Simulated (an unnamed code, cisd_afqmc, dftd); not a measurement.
Reaction: PH3 (SMILES P) → PH2 (SMILES [PH2], doublet) + H (doublet) (the H-P bond breaks)
Each species at its own B3LYP-D3(BJ)/def2-TZVP minimum (unnamed code).

Quantity: bond dissociation energy (enthalpy at 298 K, B3LYP-D3(BJ) rigid-rotor harmonic-oscillator terms), in kJ/mol. Radicals and triplets start from unrestricted determinants; spin-orbit coupling is neglected. Correlated methods leave the cores frozen. Rows without X2C or -DK are non-relativistic. AFQMC is phaseless with a CISD trial state; ± is one standard error, without the phaseless bias. Outlying blocks are dropped, and bars are widened where a walk drifts. Over all cases where full CI ran beside it in this data, AFQMC minus full CI had a median of +0.1 mEh and passed +0.4 mEh in a tenth of the cases. CBS(X,Y): correlation extrapolated as X^-3, Hartree-Fock from the larger set (Q,5: extrapolated as (X+1)exp(-9√X)). A bracket is a step between two methods taken in the basis named. Functionals run without relativity, which enters their misses. Double hybrids freeze cores in their MP2 part. 'core' is core correlation in cc-pwCVTZ (1s frozen past Ne), 'X2C' scalar relativity in cc-pVTZ-DK, both at CCSD(T). For partners of very few electrons the exact lower level stands in for a higher one.

```
level                                                                                                                               program  bond dissociation energy (kJ/mol)  difference against the last row
----------------------------------------------------------------------------------------------------------------------  -------------------  ---------------------------------  -------------------------------
HF/cc-pV(D+d)Z                                                                                                                      unnamed                              243.1                           -101.9
r2SCAN-D4/def2-TZVPD                                                                                                        unnamed + dftd4                              331.1                            -13.9
B3LYP-D3(BJ)/def2-TZVPD                                                                                                     unnamed + dftd3                              340.6                             -4.4
B3LYP-D4/def2-TZVPD                                                                                                         unnamed + dftd4                              340.3                             -4.7
CAM-B3LYP-D3(BJ)/def2-TZVPD                                                                                                 unnamed + dftd3                              340.2                             -4.8
wB97M-V/def2-TZVPD                                                                                                                  unnamed                              346.4                              1.4
B2PLYP-D3(BJ)/def2-TZVPD                                                                                                    unnamed + dftd3                              335.7                             -9.3
MP2/cc-pV(T+d)Z                                                                                                                     unnamed                              331.0                            -14.0
CCSD/CBS(cc-pV(T+d)Z,cc-pV(Q+d)Z)                                                                                                   unnamed                              342.5                             -2.5
CCSD(T)/cc-pV(D+d)Z                                                                                                                 unnamed                              323.0                            -22.0
CCSD(T)/CBS(cc-pV(T+d)Z,cc-pV(Q+d)Z) + core + X2C                                                                                   unnamed                              345.8                              0.8
CCSDT(Q)/cc-pV(D+d)Z                                                                                                                unnamed                              323.1                            -21.9
CCSD(T)/CBS(cc-pV(Q+d)Z,cc-pV(5+d)Z) + [AFQMC/CISD - CCSD(T)]/cc-pV(T+d)Z + core + X2C                                 unnamed + cisd_afqmc                        345.8 ± 0.4                              0.8
CCSD(T)/CBS(cc-pV(Q+d)Z,cc-pV(5+d)Z) + [CCSDT(Q) - CCSD(T)]/cc-pV(T+d)Z + core + X2C                                                unnamed                              345.0                              0.0
CCSD(T)/CBS(cc-pV(Q+d)Z,cc-pV(5+d)Z) + [CCSDT(Q) - CCSD(T)]/cc-pV(Q+d)Z + [CCSDTQ - CCSDT(Q)]/cc-pV(D+d)Z + core + X2C              unnamed                              345.0                              0.0
```
